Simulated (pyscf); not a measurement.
`[B][Cl]` [singlet] + `[FH]` → `[F][BH][Cl]`, an insertion (singlet surface; F–H broken, B–F, B–H formed). Structures and frequencies: ωB97X-D3(BJ)/def2-SVP in PySCF. Correlated levels are frozen-core, on RHF or UHF. ΔMP2 is the change of the MP2 total energy from the triple- to the quadruple-zeta basis. Energies in kJ/mol from the separated reactants.

Small-basis levels: PySCF, no dispersion term, spherical d functions. AM1 to PM7: differences of heats of formation from MOPAC, which are fitted to 298 K values and so differ in kind from electronic energies by zero-point and thermal terms. 

| level | barrier | reaction energy |
|---|---|---|
| BP86/6-31G* | ___ | -476.9 |
| PBE/6-31G* | -38.4 | -488.5 |
| B3LYP/LANL2DZ | 14.5 | -422.6 |
| PBE/def2-SVP | -29.5 | -465.6 |
| PM3 | ___ | -296.6 |
| PM6 | -3.3 | -343.5 |
| PM7 | 24.5 | -441.8 |
| CCSD(T)/def2-TZVPP + ΔMP2(QZVPP) | ___ | -396.0 |

Question: Fill in the missing entries.

Answer: 
- BP86/6-31G*, barrier: -28.0
- PM3, barrier: 58.0
- CCSD(T)/def2-TZVPP + ΔMP2(QZVPP), barrier: 63.2

Against the last row the barrier runs from -101.6 (PBE/6-31G*) to -5.2 kJ/mol (PM3); PM3 happens to lie closest here (5.2 kJ/mol apart). At BP86/6-31G*, PBE/6-31G*, PBE/def2-SVP, PM6 this geometry lies under one side, so the entry may be no barrier of that level: it is a single point on another level's saddle. CCSD(T)/def2-TZVPP + ΔMP2(QZVPP) has limits of its own. On the reactant side the descent ends in a bound adduct, 34.1 kJ/mol under the separated species and 72.0 kJ/mol under the saddle at ωB97X-D3(BJ)/def2-TZVP. At ωB97X-D3(BJ)/def2-TZVP the barrier from the zero used here is 38.0 kJ/mol. One saddle was located; it need not be the lowest between these sides. The CCSD(T) − MP2 part came from the unnamed code, without density fitting, on the same reference.
